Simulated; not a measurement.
System: chalcopyrite AgGaSe₂. Method: PBE-D3(BJ) (plane waves, PAW).

Run with plane-wave cutoff 520 eV, 8×8×8 k mesh, Fermi–Dirac smearing 0.01 eV, no spin polarisation, scalar-relativistic PAW data made under PBE.

Results at a series of volumes:

```csv
V (Å³/atom),E − E_lowest (meV/atom)
23.667,7.56
24.160,1.81
24.653,0.00
25.146,1.70
25.639,6.54
```

Problem. What bulk modulus B0 and pressure derivative B′ does a third-order Birch–Murnaghan fit give?

Solution. V0 = 24.651 Å³/atom, B0 = 57.0 GPa, B′ = 4.7 (fit to the energies at full precision).

Shape and atoms are relaxed at each volume.

Note: the bulk modulus comes from volumes at which shape and atoms were relaxed.

Static lattice: no zero-point or thermal effects.
